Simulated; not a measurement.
We consider bcc Ba, described by PBE (PAW).

A relaxed, unreconstructed slab of the (210) face has 10 atoms, two equal faces of 56.350 Å² each and an energy of -59492.9844 eV. A bulk cell of 10 atoms with the same orientation and in-plane k mesh has -59495.3924 eV. Energies are extrapolated to zero smearing.

Settings: plane-wave cutoff 500 eV, 12×6×1 k mesh (along the axes of the cell as run), Fermi–Dirac smearing 0.1 eV, scalar-relativistic PAW data made under PBE.

Worked out: γ = (E_slab − N E_bulk per atom)/2A = [-59492.9844 − 10 × (-59495.3924/10)]/(2 × 56.350) = 0.0214 eV/Å². With 16.022 J/m² per eV/Å² this is 0.34 J/m², or 1.20 eV per surface cell and face.
